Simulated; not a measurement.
Input for the program: U-B3LYP/cc-pV(T+d)Z on COS (SMILES O=C=S), a point of a bond scan (R = 1.250 Å). Files ending in .json are basis or fitting sets from the Basis Set Exchange.

Input:
```yaml
crystal:
  periodic: [false, false, false]
  atoms:
    - {symbol: O, position_ang: [-0.00000000, -0.00000000, -1.68048582]}
    - {symbol: C, position_ang: [-0.00000000, -0.00000000, -0.52503320]}
    - {symbol: S, position_ang: [0.00000000, 0.00000000, 0.72469765]}
basis:
  gaussian:
    orbitals: cc-pV_T+d_Z.json
hamiltonian:
  xc: {name: B3LYP}
magnetization: {spin_polarized: true, initial_magnetization: 0}
```

Program output:

```
WARN dft: RAYON_NUM_THREADS=1 ignored (pool sized by the plan → 1); use --threads N
Functional definition: B3LYP
integrals: 0.02 GiB planned
632 factors; their error is unknown
mean field: 0.32 GiB planned
mean field evaluation 1: about -13909.1543 eV, gradient 4.6e1 eV
mean field evaluation 2: about -13871.4237 eV, gradient 1.0e2 eV
mean field evaluation 4: about -13917.2169 eV, gradient 9.5e0 eV
mean field evaluation 8: about -13917.5260 eV, gradient 1.1e-1 eV
mean field -13917.52608190 eV, -511.4596498718 hartree, gradient 1.7e-5 eV, S^2 0.000000; 0 other end points of the search recorded, 0 dependent functions left out
reference -13917.52624205 eV, -511.4596557573 hartree; 15, 15 occupied and 84, 84 virtual orbitals, 632 factors
Total energy: -13917.52624205 eV, -511.4596557573 hartree
```

The run converged.

Cost: around 1.3 core-seconds (rough).
